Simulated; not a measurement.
Diatomic HF, closed-shell singlet (the spin of the measured ground state).

D_e counts from the fitted minimum to each atom's lowest state at the same level, without counterpoise. The singlet is restricted.

Cores are frozen in the correlated methods. CBS: X⁻³ extrapolation of the correlation energy, Hartree–Fock from the larger set.

Programs: an electronic-structure code (Gaussian basis) for Hartree–Fock, density functionals and correlated methods. Each number belongs to the level named beside it.

PBE/def2-TZVPP gives 141.04 kcal/mol for the bond energy D_e.

### Question
How do the other levels lie against it? Give each less PBE: r2SCAN/def2-TZVPP, B3LYP/def2-TZVPP, wB97M-V/def2-TZVPP, B2PLYP/def2-TZVPP, CCSD(T)/CBS(aug-cc-pVQZ, aug-cc-pV5Z).

### Answer
r2SCAN/def2-TZVPP -3.56; B3LYP/def2-TZVPP -2.72; wB97M-V/def2-TZVPP -2.15; B2PLYP/def2-TZVPP -2.74; CCSD(T)/CBS(aug-cc-pVQZ, aug-cc-pV5Z) 0.44 kcal/mol. 1 of 5 lie above PBE; the widest gap is to r2SCAN/def2-TZVPP. Against measured D0 [from 0 K enthalpies of formation in NIST CCCBDB] plus the zero-point energy at CCSD(T)/CBS(aug-cc-pVQZ, aug-cc-pV5Z); spin–orbit terms not removed, 141.27 kcal/mol, PBE is off by -0.22 kcal/mol.

The program is a quantum-chemistry and plane-wave code.
